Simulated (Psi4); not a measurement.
# SiH4O2 (SMILES O[SiH2]O): revPBE/def2-SVPD

What is the vertical ionisation energy of SiH4O2 at revPBE/def2-SVPD? Input form: a Python script.

The calculation is run with Psi4 1.11.

1 further run of the same task is left out (set aside as unsound or not needed).

## (1) The system as given

SiH4O2: 7 atoms, total charge 0, spin state singlet. As SMILES, `O[SiH2]O`. Geometry: relaxed at PBE0-D4/def2-TZVP. This is one conformer, not always the lowest.

Bond lengths: O1–Si2 1.642 Å, Si2–O3 1.642 Å, O1–H4 0.958 Å, Si2–H5 1.481 Å, Si2–H6 1.481 Å, O3–H7 0.958 Å. Angles: O1–Si2–O3 113.5°, O1–Si2–H5 111.5°, O1–Si2–H6 103.9°, O3–Si2–H5 103.9°, O3–Si2–H6 111.5°, Si2–O1–H4 117.7°, Si2–O3–H7 117.7°, H5–Si2–H6 112.9°.

## (2) A single-point energy at revPBE/def2-SVPD

h4o2si.xyz

```xyz
7
H4O2Si
O     -1.385150    -0.243860    -0.354380
Si     0.051410     0.422210     0.079240
O      1.274030    -0.668570     0.183160
H     -1.456660    -0.615580    -1.234790
H      0.526670     1.393040    -0.933360
H     -0.229300     1.048860     1.391580
H      1.219010    -1.336090     0.868560
```

h4o2si.py

```python
import psi4

psi4.set_memory('2200 MB')
psi4.set_num_threads(1)
psi4.set_output_file('run.log', False)

with open('h4o2si.xyz') as f:
    atoms = ''.join(f.readlines()[2:])
geom = psi4.geometry('0 1\n' + atoms + 'symmetry c1')

psi4.set_options({
    'puream': True,
    'e_convergence': 1e-09,
    'd_convergence': 1e-08,
    'scf_type': 'pk',
    'dft_radial_points': 99,
    'dft_spherical_points': 590,
})

e_tot, wfn = psi4.energy('revpbe/def2-SVPD', return_wfn=True)
psi4.oeprop(wfn, 'MULLIKEN_CHARGES', 'LOWDIN_CHARGES', 'MAYER_INDICES')
print(f'revpbe/def2-SVPD energy: {e_tot:.10f} Eh')
```

Command:

```sh
python h4o2si.py
```

run.log (excerpt; [...] marks lines left out):

```text
[...]
  Running in c1 symmetry.
[...]
  Nuclear repulsion =  120.473951977127712
[...]
  Multiplicity = 1
[...]
  Nalpha       = 17
  Nbeta        = 17
[...]
    Number of basis functions: 102
[...]
   @RKS iter   1:  -441.72587618698208   -7.50037e-03   9.91501e-03 DIIS/ADIIS
[...]
   @RKS iter  11:  -442.12114932750035   -9.54969e-12   2.67101e-09 DIIS
[...]
    Orbital Energies [Eh]
    ---------------------
    Doubly Occupied:
       1A    -65.463439     2A    -18.785682     3A    -18.785680
       4A     -5.096930     5A     -3.508037     6A     -3.506271
       7A     -3.504481     8A     -0.926848     9A     -0.908207
      10A     -0.530759    11A     -0.482279    12A     -0.383075
      13A     -0.353601    14A     -0.346369    15A     -0.291809
      16A     -0.284295    17A     -0.272944
[...]
  @RKS Final Energy:  -442.12114932750035
   => Energetics <=
    Nuclear Repulsion Energy =            120.4739519771277116
    One-Electron Energy =                -850.0301394949685800
    Two-Electron Energy =                 326.9507540091852889
    DFT Exchange-Correlation Energy =     -39.5157158188447752
    Empirical Dispersion Energy =           0.0000000000000000
    VV10 Nonlocal Energy =                  0.0000000000000000
    Total Energy =                       -442.1211493275003477
[...]
 Multipole Moments:
 ------------------------------------------------------------------------------------
     Multipole            Electronic (a.u.)      Nuclear  (a.u.)        Total (a.u.)
 ------------------------------------------------------------------------------------
 L = 1.  Multiply by 2.5417464519 to convert [e a0] to [Debye]
 Dipole X            :         -0.1171326            0.0730497           -0.0440830
 Dipole Y            :         -0.9615796            0.5995835           -0.3619961
 Dipole Z            :         -0.1803851            0.1124927           -0.0678924
 Magnitude           :                                                    0.3709365
[...]
  Mulliken Charges: (a.u.)
   Center  Symbol    Alpha    Beta     Spin     Total
       1     O     4.29316  4.29316  0.00000 -0.58632
       2    SI     6.65945  6.65945  0.00000  0.68110
       3     O     4.29315  4.29315  0.00000 -0.58631
       4     H     0.41958  0.41958  0.00000  0.16084
       5     H     0.45754  0.45754  0.00000  0.08493
       6     H     0.45753  0.45753  0.00000  0.08494
       7     H     0.41959  0.41959  0.00000  0.16082
   Total alpha = 17.00000, Total beta = 17.00000, Total charge =  0.00000
  Lowdin Charges: (a.u.)
[...]
```

The script printed:

```text
revpbe/def2-SVPD energy: -442.1211493275 Eh
```

Wall time 19 s (1 thread of AMD EPYC 7B13 (Zen 3), shared host); peak memory 0.96 GiB.

## (3) The doublet cation at the same level

h4o2si.py

```python
import psi4

psi4.set_memory('2200 MB')
psi4.set_num_threads(1)
psi4.set_output_file('run.log', False)

mol = psi4.geometry("""
1 2
O     -1.385150    -0.243860    -0.354380
Si     0.051410     0.422210     0.079240
O      1.274030    -0.668570     0.183160
H     -1.456660    -0.615580    -1.234790
H      0.526670     1.393040    -0.933360
H     -0.229300     1.048860     1.391580
H      1.219010    -1.336090     0.868560
symmetry c1
no_reorient
no_com
""")

psi4.set_options({
    'basis': 'def2-SVPD',
    'reference': 'uks',
    'puream': True,
    'e_convergence': 1e-09,
    'd_convergence': 1e-08,
    'scf_type': 'pk',
    'dft_radial_points': 99,
    'dft_spherical_points': 590,
    'maxiter': 100,
})

result = psi4.energy('revpbe', molecule=mol)
print('E =', round(result, 9))
```

Command:

```sh
python h4o2si.py
```

run.log (excerpt; [...] marks lines left out):

```text
[...]
  Running in c1 symmetry.
[...]
  Nuclear repulsion =  120.473951977127712
[...]
  Multiplicity = 2
[...]
  Nalpha       = 17
  Nbeta        = 16
[...]
    Number of basis functions: 102
[...]
   @UKS iter   1:  -441.34424902528400    3.74127e-01   9.55998e-03 DIIS/ADIIS
[...]
   @UKS iter  17:  -441.72356378919250   -2.33058e-12   6.94677e-10 DIIS
[...]
   @S^2 Observed:                7.534377717E-01
[...]
    Orbital Energies [Eh]
    ---------------------
    Alpha Occupied:
       1A    -65.738279     2A    -19.067337     3A    -19.067331
       4A     -5.372419     5A     -3.783570     6A     -3.781129
       7A     -3.780650     8A     -1.199973     9A     -1.181192
      10A     -0.797321    11A     -0.746426    12A     -0.659299
      13A     -0.626144    14A     -0.607912    15A     -0.571901
      16A     -0.557721    17A     -0.552076
    Alpha Virtual:
      18A     -0.235667    19A     -0.222310    20A     -0.182312
      21A     -0.160235    22A     -0.158604    23A     -0.150409
      24A     -0.094759    25A     -0.086769    26A     -0.079120
[...]
  @UKS Final Energy:  -441.72356378919250
   => Energetics <=
    Nuclear Repulsion Energy =            120.4739519771277116
    One-Electron Energy =                -840.8522497324458982
    Two-Electron Energy =                 317.8274012042266463
    DFT Exchange-Correlation Energy =     -39.1726672381010061
    Empirical Dispersion Energy =           0.0000000000000000
    VV10 Nonlocal Energy =                  0.0000000000000000
    Total Energy =                       -441.7235637891924966
[...]
 Multipole Moments:
 ------------------------------------------------------------------------------------
     Multipole            Electronic (a.u.)      Nuclear  (a.u.)        Total (a.u.)
 ------------------------------------------------------------------------------------
 L = 1.  Multiply by 2.5417464519 to convert [e a0] to [Debye]
 Dipole X            :          0.2104837           -0.2069250            0.0035587
 Dipole Y            :          1.7268788           -1.6974843            0.0293945
 Dipole Z            :          0.3237735           -0.3182488            0.0055247
 Magnitude           :                                                    0.0301201
[...]
```

On the terminal:

```text
E = -441.723563789
```

It took 42 s on 1 thread of AMD EPYC 7B13 (Zen 3), shared host; peak memory 0.97 GiB.

## (4) Results

At revPBE/def2-SVPD:

| quantity | value |
| --- | --- |
| singlet SiH4O2: total energy | -442.12115 Eh |
| singlet SiH4O2: dipole moment | 0.94 D |
| singlet SiH4O2: HOMO energy | -7.43 eV |
| singlet SiH4O2: LUMO energy | -0.69 eV |
| singlet SiH4O2: HOMO–LUMO gap | 6.74 eV |
| doublet cation: total energy | -441.72356 Eh |
| doublet cation: HOMO energy (highest over α and β) | -14.63 eV |
| doublet cation: LUMO energy (lowest over α and β) | -14.25 eV |
| doublet cation: ⟨S²⟩ | 0.753 |
| vertical ionisation energy (to the doublet cation) | 10.819 eV |

What this shows: Removing an electron at fixed nuclei costs 10.82 eV (1044 kJ/mol). −ε(HOMO) before ionisation, 7.43 eV, is 3.39 eV below this ionisation energy.
